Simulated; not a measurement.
The same path of AlH5OSi (8 atoms, charge 0, multiplicity 1) was run twice with different band settings. Lost on the way: Al1–H2. Made: H2–O3.

Method: RKS B3LYP-D4/def2-SVPD.

Relaxed end points:

```xyz
8
Properties=species:S:1:pos:R:3
Al 0.134 0.153 0.427
H -0.031 0.662 1.911
O 1.533 -0.739 0.037
Si 2.903 -1.601 -0.314
H 2.531 -2.927 -0.882
H 3.725 -0.855 -1.308
H 3.709 -1.812 0.922
H -0.917 0.417 -0.719
```

```xyz
8
Properties=species:S:1:pos:R:3
Al -0.332 0.272 -0.205
H 1.457 -0.265 1.831
O 1.210 -0.347 0.901
Si 2.279 -1.225 -0.222
H 1.824 -2.566 -0.674
H 3.057 -0.406 -1.189
H 3.296 -1.548 0.859
H 0.795 -0.617 -1.228
```

Common settings: spring 5.0 eV/Å²; optimiser quadratic models (default); start path through a guess of the saddle point; force threshold 0.05 eV/Å; iteration limit 60; end points relaxed.

| run | movable images | climbing image |
| --- | --- | --- |
| 1 | 5 | yes |
| 2 | 8 | no |

**Question.** What does each run give, and how far can it be trusted?

**Answer.** Run 1: converged after 23 iterations, highest image 3.221 eV above the first end. Neighbouring images differ by up to 2.0 eV, so the band resolves the path poorly. A vibrational analysis at the climbing image gives 2 clearly imaginary modes (1524i, 47i cm⁻¹): a point of higher order. A lower path may pass nearby, or the ends, which weren't checked, may share the extra mode.
Run 2: converged after 30 iterations, highest image 2.743 eV above the first end. Neighbouring images differ by up to 2.0 eV, so the band resolves the path poorly. No image climbed, so the highest image needn't sit at the top of the path.
The orbitals stay closed-shell, which can raise the energy where a bond breaks towards radicals; this wasn't checked here.

Wall-clock times: B3LYP-D4/def2-SVPD relaxation (2 runs, 8 atoms), 7 to 15 s each; B3LYP-D4/def2-SVPD vibrational analysis, 19 s; B3LYP-D4/def2-SVPD path search (2 runs, 8 atoms), 75 s to 2.4 min each. They ran on 4 threads of Intel Xeon 6975P-C (Granite Rapids). Launch command: `dft run input.yaml --threads 4 --pin off --max-ram 5120MiB --backend cpu --events-out ev --progress --plain --runs-dir out`. This isn't a like-for-like benchmark. The hosts were shared, so the times are rough. The program was a development build.
